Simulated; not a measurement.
Cubic perovskite BaSnO₃ was calculated with PBE (PAW).

Numerical settings: plane-wave cutoff 520 eV, 6×6×6 k mesh, perturbation theory, scalar-relativistic PAW data made under PBE.

Computed at the level's own relaxed cell.

```yaml
crystal:
  lattice:
    - [4.17591, 0.00000, 0.00000]
    - [0.00000, 4.17591, 0.00000]
    - [0.00000, 0.00000, 4.17591]
  atoms:
    - { symbol: Ba, position: [0.00000, 0.00000, 0.00000] }
    - { symbol: Sn, position: [0.50000, 0.50000, 0.50000] }
    - { symbol: O, position: [0.50000, 0.00000, 0.50000] }
    - { symbol: O, position: [0.00000, 0.50000, 0.50000] }
    - { symbol: O, position: [0.50000, 0.50000, 0.00000] }
```

Harmonic phonon frequencies (cm⁻¹; i marks an imaginary mode; at Γ without the LO shift):

| q point | frequencies |
|---|---|
| Γ | 0 0 0 114 114 114 194 194 194 214 214 214 568 568 568 |
| X | 84 84 119 119 132 205 219 219 223 223 229 377 573 573 645 |
| M | 42 82 91 91 149 198 198 238 238 290 290 362 422 579 685 |
| R | 70i 70i 70i 104 104 104 255 255 255 311 311 311 418 418 705 |

Imaginary modes appear, so the structure is dynamically unstable at this level.

Note: the relaxation could not lower the start's symmetry, so the cell can be a saddle point above a distorted one; the run finds an imaginary mode (70i cm⁻¹), so the cell is a saddle point at this level.
